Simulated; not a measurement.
A calculation on SnSe (Pnma, No. 62) returned cohesive energy 4.18 eV/atom, band gap 0.33 eV.

Question: Which level of theory produced these numbers?
(A) LDA
(B) r²SCAN
(C) PBE-D3(BJ)
(D) HSE06

Answer: A, LDA

The others give: HSE06 3.21 eV/atom, 1.16 eV; PBE-D3(BJ) 3.69 eV/atom, 0.43 eV; r²SCAN 3.35 eV/atom, 1.01 eV.

Unless a cell is named, each level is at its own relaxed cell (HSE06 27.85, LDA 25.13, PBE-D3(BJ) 26.24, r²SCAN 28.28 Å³/atom).

Levels without +SOC have no spin–orbit coupling; where heavier elements are present it shifts gaps, mostly down, and can invert bands. Density-functional gaps are differences of (generalised) Kohn–Sham levels.

Caveats: LDA has no dispersion term either, though it tends to give short spacings of layers, chains or molecules (LDA); for a layered or molecular solid the relaxed cell lies over 5 % above the published volume, where the minimum can be shallow (r²SCAN); the cell comes from a level without a dispersion term, which matters for the spacing of layers, chains or molecules (HSE06, r²SCAN). The program's density-functional and Hartree–Fock values are scalar-relativistic unless marked +SOC, with PAW data made under PBE.
